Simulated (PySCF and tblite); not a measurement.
Results of a calculation; reference values are marked as such.
Stationary points of C₅H₆ at B3LYP-D3(BJ)/def2-SVP, in Å:

Structure A

```
 1 C    -0.542    1.173    0.068
 2 C    -0.897    0.077    0.870
 3 C    -0.165   -1.048    0.432
 4 C     0.684   -0.590   -0.704
 5 C     0.415    0.784   -0.883
 6 H    -0.908    2.192    0.205
 7 H    -1.587    0.088    1.713
 8 H     1.115   -0.763    0.526
 9 H    -0.283   -2.090    0.730
10 H     1.267   -1.253   -1.343
11 H     0.902    1.429   -1.613
```

Structure B

```
 1 C    -1.496    1.042    0.710
 2 C    -1.660    0.024    1.585
 3 C    -0.832   -1.148    1.134
 4 C    -0.174   -0.649   -0.123
 5 C    -0.571    0.623   -0.353
 6 H    -1.968    2.024    0.768
 7 H    -2.284    0.024    2.479
 8 H    -0.090   -1.450    1.899
 9 H    -1.451   -2.047    0.949
10 H     0.511   -1.240   -0.732
11 H    -0.264    1.254   -1.190
```

The path came from a restrained scan, a climbing-image band and a saddle search at GFN2-xTB; energies are PBE0/pcSseg-1 + D3(BJ)//B3LYP-D3(BJ)/def2-SVP, thermal terms GFN2-xTB.

Problem. Which structure is a saddle point, and along which motion?

Solution. A: one imaginary mode (1167i cm⁻¹ at GFN2-xTB, mostly on H8, C4, C3), along the shift of hydrogen on C3 from C3 to C4.

Problem. Give their symmetry and energies above the lowest.

Solution. A Cs, 25.4 kcal/mol; B C2v, 0.0 kcal/mol.

Tunnelling of the moving H, left out here, will speed the real process.

Timing: the run behind this (11 atoms in its input) took 40 s of wall time on one thread of Arm Neoverse V2, with a peak memory of 0.54 GiB. The host was shared, so the time is rough.
